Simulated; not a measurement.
Input (wB97X-V/def2-TZVPD):

Input:
```yaml
crystal:
  periodic: [false, false, false]
  atoms:
    - {symbol: C, position_ang: [-0.01831353, -0.22571553, 1.21152738]}
    - {symbol: N, position_ang: [-0.01645639, 0.58055635, 0.00241189]}
    - {symbol: C, position_ang: [-0.04281511, -0.21633908, -1.21261938]}
    - {symbol: H, position_ang: [0.79457957, -0.96984525, 1.25371388]}
    - {symbol: H, position_ang: [0.06101238, 0.42028397, 2.08676885]}
    - {symbol: H, position_ang: [-0.96384423, -0.76890494, 1.28362309]}
    - {symbol: H, position_ang: [0.79201558, 1.18956731, -0.00340397]}
    - {symbol: H, position_ang: [0.76900106, -0.96005667, -1.27698220]}
    - {symbol: H, position_ang: [0.01885451, 0.43641726, -2.08426242]}
    - {symbol: H, position_ang: [-0.98965234, -0.75902850, -1.26978846]}
basis:
  gaussian:
    orbitals: def2-TZVPD
hamiltonian:
  xc: {name: wB97X-V}
total_charge: 1
magnetization: {spin_polarized: true, initial_magnetization: 1}
```

End of the output:

```
integrals: 0.08 GiB planned
884 factors; their error is unknown
integrals: 0.12 GiB planned
385 factors; integrals over basis functions are off by at most 2.4e-6 eV
mean field: 1.22 GiB planned
mean field evaluation 1: about -3663.5487 eV, gradient 3.6e1 eV
mean field evaluation 2: about -3666.5921 eV, gradient 2.6e1 eV
mean field evaluation 4: about -3669.3218 eV, gradient 1.8e0 eV
mean field evaluation 8: about -3669.3587 eV, gradient 5.2e-2 eV
mean field evaluation 16: about -3669.3302 eV, gradient 6.3e-4 eV
mean field -3669.33016539 eV, -134.8453964169 hartree, gradient 6.7e-5 eV, S^2 0.754433; 0 other end points of the search recorded, 0 dependent functions left out
reference -3669.33016377 eV, -134.8453963572 hartree; 13, 12 occupied and 161, 162 virtual orbitals, 884 factors
Total energy: -3669.33016377 eV, -134.8453963572 hartree
```

This state (charge 1, doublet) is run at the relaxed geometry of the species with charge 0 and multiplicity 1.
